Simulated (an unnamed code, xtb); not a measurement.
**Ligand exchange: SiH2Cl2 + SiH3Cl → SiH2(SiH3)Cl + Cl2**

Species: SiH2Cl2 (dichlorosilane (DCS)) `Cl[SiH2]Cl`, singlet; SiH3Cl `[SiH3]Cl`, singlet; SiH2(SiH3)Cl, singlet; Cl2 (chlorine), singlet. The partners trade Cl for SiH3: Si–Cl and Cl–SiH3 bonds give way to Si–SiH3 and Cl–Cl.

Shapes, held fixed at every level: PBE0-D4/def2-TZVP. Programs: unnamed code, xtb 6.7.1. The zero-point and thermal change to 298 K, harmonic and unscaled (PBE0-D4/def2-TZVP), is -3.3 kJ/mol.

(1) Estimate ΔH(298 K) of this reaction.

Results:

(1) The highest level, CCSD(T)/CBS estimate, gives ΔH(298 K) = +359.5 kJ/mol; the levels span +326.5 to +393.7. The column of differences is taken from that level and isn't an error. No measured value is set beside it here. The CBS estimate extrapolates MP2 from def2-TZVPP and def2-QZVPP and adds CCSD(T) − MP2 in the triple-zeta set, cores frozen. Core time is wall time times threads, on shared x86 and Arm servers, and rough.

```json
{"level": "GFN2-xTB", "kind": "semi-empirical", "ΔH(298 K) (kJ/mol)": "+331.5", "less CCSD(T)/CBS estimate": "-28.0", "core time (sum over the molecules)": "–"}
{"level": "HF/def2-SVP", "kind": "Hartree–Fock", "ΔH(298 K) (kJ/mol)": "+393.7", "less CCSD(T)/CBS estimate": "+34.2", "core time (sum over the molecules)": "–"}
{"level": "SPW92/def2-TZVPP", "kind": "LDA", "ΔH(298 K) (kJ/mol)": "+331.5", "less CCSD(T)/CBS estimate": "-28.0", "core time (sum over the molecules)": "8.3 s"}
{"level": "PBE-D4/def2-TZVPP", "kind": "GGA", "ΔH(298 K) (kJ/mol)": "+326.5", "less CCSD(T)/CBS estimate": "-33.0", "core time (sum over the molecules)": "13 s"}
{"level": "B3LYP-D4/def2-TZVPP", "kind": "global hybrid", "ΔH(298 K) (kJ/mol)": "+346.0", "less CCSD(T)/CBS estimate": "-13.5", "core time (sum over the molecules)": "18 s"}
{"level": "r2SCAN0-D4/def2-TZVPP", "kind": "global hybrid", "ΔH(298 K) (kJ/mol)": "+367.0", "less CCSD(T)/CBS estimate": "+7.5", "core time (sum over the molecules)": "23 s"}
{"level": "wB97M-V/def2-TZVPP", "kind": "range-separated hybrid", "ΔH(298 K) (kJ/mol)": "+362.7", "less CCSD(T)/CBS estimate": "+3.2", "core time (sum over the molecules)": "48 s"}
{"level": "MP2/def2-SVP", "kind": "perturbation theory", "ΔH(298 K) (kJ/mol)": "+386.4", "less CCSD(T)/CBS estimate": "+26.9", "core time (sum over the molecules)": "–"}
{"level": "CCSD(T)/CBS estimate", "kind": "coupled cluster or CI", "ΔH(298 K) (kJ/mol)": "+359.5", "less CCSD(T)/CBS estimate": "0.0", "core time (sum over the molecules)": "2.8 min"}
```

Time and hardware: various AMD EPYC and Intel Xeon processors (where recorded). PBE-D4/def2-TZVPP single point in the unnamed code (4 runs, 2 to 8 atoms), 0.86 to 2.4 s each on 2 threads; r2SCAN0-D4/def2-TZVPP single point in the unnamed code (4 runs, 2 to 8 atoms), 1.5 to 4.1 s each on 2 threads; PBE0-D4/def2-TZVP vibrational analysis in the unnamed code (4 runs, 2 to 8 atoms), 4.2 to 69 s each on 2 threads. This isn't a like-for-like benchmark. Some hosts were shared with other jobs. The unnamed code was a development build.
